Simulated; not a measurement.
# Molecular dynamics of AlH₆NO

The input (input.yaml):

```yaml
crystal:
  periodic: [false, false, false]
  atoms:
    - { symbol: Al, position_ang: [0.017671, 0.393066, -0.095578] }
    - { symbol: H, position_ang: [-0.164891, -0.411325, 1.500705] }
    - { symbol: "N", position_ang: [1.60796, 0.132301, -0.857582] }
    - { symbol: H, position_ang: [2.513443, 0.090334, -0.400176] }
    - { symbol: H, position_ang: [1.706916, -0.173019, -1.821519] }
    - { symbol: H, position_ang: [-1.296308, 0.306595, -0.958701] }
    - { symbol: O, position_ang: [0.028358, 1.740822, 1.22409] }
    - { symbol: H, position_ang: [0.818423, 2.253766, 1.448663] }
    - { symbol: H, position_ang: [-0.044271, 0.635459, 1.727799] }
basis:
  gaussian: { orbitals: def2-SVP }
hamiltonian:
  xc: b3lyp
  dispersion: d4
md:
  timestep: 0.5
  n_steps: 200
  ensemble: nve
  temperature: 300.0
  initial_velocities: maxwell_boltzmann
  seed: 6676
```

Run as:

```bash
$ dft run input.yaml --threads 1 --pin off --max-ram 2048MiB --backend cpu --events-out ev --progress --plain --runs-dir out
```

It starts at the highest image of a converged band. Of that band: The profile has 2 maxima (images 2, 4) with wells between them (image 3): this band takes more than one step, which may be the mechanism or a detour left from its start path. A vibrational analysis at the climbing image gives one clearly imaginary mode, 1205i cm⁻¹: a first-order saddle point. Another band between the same ends, with other settings, climbed to 0.481 eV only, so this may not be the lowest route.

Output, in part (step lines, the closing report, with atoms numbered from 0):

```
md step     0: t =     0.00 fs  T =   300.0 K  F+E_penalty+E_count = -10228.31074678 eV  E_kin = 0.271446 eV  conserved = -10228.03930078 eV  (24 SCF iters)
[... lines left out ...]
Total energy: -10228.55099006 eV, -375.8923157238 hartree
Atom 0 at    -0.104442     0.127749    -0.148866 Å, force    -1.075565     0.565497     0.837260 eV/Å
Atom 1 at    -0.468116    -1.253406     0.685111 Å, force     0.438098     0.611382    -0.397215 eV/Å
Atom 2 at     1.601017     0.435528    -0.716142 Å, force    -0.653486     0.223866    -0.163817 eV/Å
Atom 3 at     2.259162    -0.147723    -0.233277 Å, force     0.718893    -0.495802     0.042513 eV/Å
Atom 4 at     2.015463     0.807429    -1.566663 Å, force    -0.121083    -0.087085     0.069478 eV/Å
Atom 5 at    -1.458082     1.047412    -0.525916 Å, force     0.787693    -0.536984    -0.396999 eV/Å
Atom 6 at     0.243282     1.795938     1.275844 Å, force     0.268237     0.188618    -0.660627 eV/Å
Atom 7 at     1.227703     1.801394     1.161256 Å, force    -0.764673     0.117514    -0.146705 eV/Å
Atom 8 at    -0.088989     2.460142     0.615773 Å, force     0.401885    -0.587006     0.816111 eV/Å
Dipole moment:     0.596481     0.431287    -0.145034 e Å
```

The steps, from the saved trajectory:

```
time (fs)  T (K)  potential energy less start (eV)  conserved less start (meV/atom)
        0    300                             0.000                             0.00
        3    168                             0.121                             0.19
        6    129                             0.156                             0.15
        9    155                             0.132                             0.05
       12    140                             0.147                             0.21
       15    316                            -0.013                             0.14
       18    517                            -0.196                             0.01
       21    514                            -0.192                             0.16
       24    584                            -0.255                             0.15
       27    710                            -0.371                             0.02
       30    654                            -0.319                             0.16
       33    696                            -0.357                             0.16
       36    800                            -0.452                             0.05
       39    713                            -0.372                             0.12
       42    642                            -0.308                             0.16
       45    636                            -0.304                             0.08
       48    504                            -0.184                             0.13
       51    454                            -0.138                             0.15
       54    474                            -0.156                             0.12
       57    427                            -0.114                             0.11
       60    425                            -0.112                             0.10
       63    424                            -0.111                             0.12
       66    368                            -0.061                             0.13
       69    431                            -0.118                             0.09
       72    474                            -0.156                             0.11
       75    440                            -0.126                             0.14
       78    542                            -0.219                             0.05
       81    553                            -0.228                             0.10
       84    456                            -0.140                             0.17
       87    529                            -0.207                             0.06
       90    533                            -0.210                             0.08
       93    421                            -0.108                             0.18
       96    512                            -0.192                             0.07
       99    572                            -0.245                             0.08
```

The run went to its last step. The conserved energy stayed within 0.23 meV per atom of its start (net change 0.095 meV per atom), so the integration is sound. The kinetic energy rose, since the run started high on the potential surface and went downhill. A run of 0.1 ps of so small a system gives no equilibrium averages. The orbitals stay closed-shell, which can raise the energy where a bond breaks towards radicals; this wasn't checked here.

Between its relaxed ends the band would form H2–H9 and break Al1–H2, O7–H9. These pairs go: H2–H9 1.08 → 3.73 Å, Al1–H2 1.80 → 1.65 Å, O7–H9 1.22 → 0.99 Å. In the last frame they stand as before the step (other bonds may differ from the relaxed reactants and products). Also parted: Al1–H9 1.84 → 2.45 Å. It ends as one piece, AlH6NO. Pairs count as bonded within 1.25 times the sum of covalent radii (0.12 Å more for H–H).

Last frame:

```xyz
9
Properties=species:S:1:pos:R:3
Al -0.104 0.128 -0.149
H -0.468 -1.253 0.685
N 1.601 0.435 -0.716
H 2.259 -0.148 -0.233
H 2.015 0.807 -1.567
H -1.458 1.047 -0.526
O 0.243 1.796 1.276
H 1.228 1.801 1.161
H -0.089 2.460 0.616
```

The run took 8 min on 1 thread of Arm Neoverse V1 (shared host), peak memory 0.13 GiB.
